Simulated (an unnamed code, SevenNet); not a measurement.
## Equilibrium lattice constant a of rock-salt KI at several levels of theory

No measured value is used here.

```csv
level (code),value (Å)
SevenNet-0 (SevenNet),?
LDA (unnamed code),6.818
PBE (unnamed code),?
PBE-D3(BJ) (unnamed code),7.003
PBE-D4 (unnamed code),7.046
r²SCAN (unnamed code),7.092
PBE0 (unnamed code),7.140
```

Task: Fill in the missing entries.

Result: 
- SevenNet-0 (SevenNet), value (Å): 7.199
- PBE (unnamed code), value (Å): 7.182

Relaxing with dispersion-corrected PBE gave a warning that an interatomic distance lies near a switch of the dispersion term, which can move the cell. Cutoffs and k meshes differ between the levels. The unnamed code's density-functional and Hartree–Fock values are scalar-relativistic unless marked +SOC, with PAW data made under PBE.

Machine-learned potentials (SevenNet-0) are trained on DFT data, which may include these solids.
